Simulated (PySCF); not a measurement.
## Choosing a basis for TDDFT

3-dimethylamino-1-propyne, C5H9N.
Structure used (PBE0-D3(BJ)/def2-SVP), in Å, numbered top down from 1:
```
atom  x, y, z in Å
C1     1.5833   -2.4436   -0.8452
C2     0.8271   -1.6783   -0.2902
C3    -0.0765   -0.7579    0.3966
N4    -0.4572    0.3849   -0.4045
C5     0.6618    1.2153   -0.7717
C6    -1.5204    1.1323    0.2133
H7     2.2485   -3.1268   -1.3392
H8     0.3959   -0.4593    1.3642
H9    -0.9918   -1.3115    0.6673
H10    0.3309    1.9989   -1.4699
H11    1.4285    0.6111   -1.2779
H12    1.1400    1.7156    0.1018
H13   -1.2304    1.5940    1.1858
H14   -1.8452    1.9432   -0.4559
H15   -2.3887    0.4805    0.3971
```

TDDFT with PBE0 (PySCF), vertical singlets, core orbitals frozen in the response, spherical d and f functions. Geometry: PBE0-D3(BJ)/def2-SVP, one conformer, isolated molecule.

How do the low singlets change with the basis? Take 6-31G*, 6-31+G*, def2-SVP, aug-cc-pVDZ and def2-TZVP.

```json
{"basis": "6-31G*", "functions": "102", "diffuse": "no", "S1 (eV)": "6.12", "S2 (eV)": "6.61", "S3 (eV)": "6.75", "S4 (eV)": "7.07", "S5 (eV)": "7.21", "LUMO (eV)": "1.38", "α (au)": "56.4"}
{"basis": "6-31+G*", "functions": "126", "diffuse": "yes", "S1 (eV)": "5.56", "S2 (eV)": "5.91", "S3 (eV)": "6.20", "S4 (eV)": "6.40", "S5 (eV)": "6.43", "LUMO (eV)": "0.36", "α (au)": "65.9"}
{"basis": "def2-SVP", "functions": "129", "diffuse": "no", "S1 (eV)": "5.93", "S2 (eV)": "6.53", "S3 (eV)": "6.57", "S4 (eV)": "6.88", "S5 (eV)": "7.00", "LUMO (eV)": "1.04", "α (au)": "59.4"}
{"basis": "aug-cc-pVDZ", "functions": "219", "diffuse": "yes", "S1 (eV)": "5.26", "S2 (eV)": "5.73", "S3 (eV)": "5.93", "S4 (eV)": "6.03", "S5 (eV)": "6.07", "LUMO (eV)": "-0.11", "α (au)": "72.7"}
{"basis": "def2-TZVP", "functions": "240", "diffuse": "no", "S1 (eV)": "5.79", "S2 (eV)": "6.39", "S3 (eV)": "6.41", "S4 (eV)": "6.53", "S5 (eV)": "6.84", "LUMO (eV)": "0.72", "α (au)": "67.8"}
```

States are compared by their number. Against the largest diffuse basis here (aug-cc-pVDZ, itself not a converged limit), sets without diffuse functions differ by up to 0.86 eV in S1 and 1.14 eV in S5; the smaller diffuse sets differ by up to 0.30 and 0.35 eV. State by state, the largest deviation of a set without diffuse functions is S1 0.86, S2 0.88, S3 0.82, S4 1.03, S5 1.14 eV. The same number needn't mean the same state in each row. Against aug-cc-pVDZ the polarisability deviates by -22% in 6-31G*, -9% in 6-31+G*, -18% in def2-SVP, -7% in def2-TZVP. A single + in a Pople set puts diffuse functions on heavy atoms only.

Wall-clock times with 15 atoms in the input: TDDFT PBE0/6-31G*, 10 s; TDDFT PBE0/def2-SVP, 14 s; TDDFT PBE0/6-31+G*, 15 s; TDDFT PBE0/aug-cc-pVDZ, 31 s; TDDFT PBE0/def2-TZVP, 35 s. They ran on one thread (processor not recorded). This isn't a like-for-like benchmark.
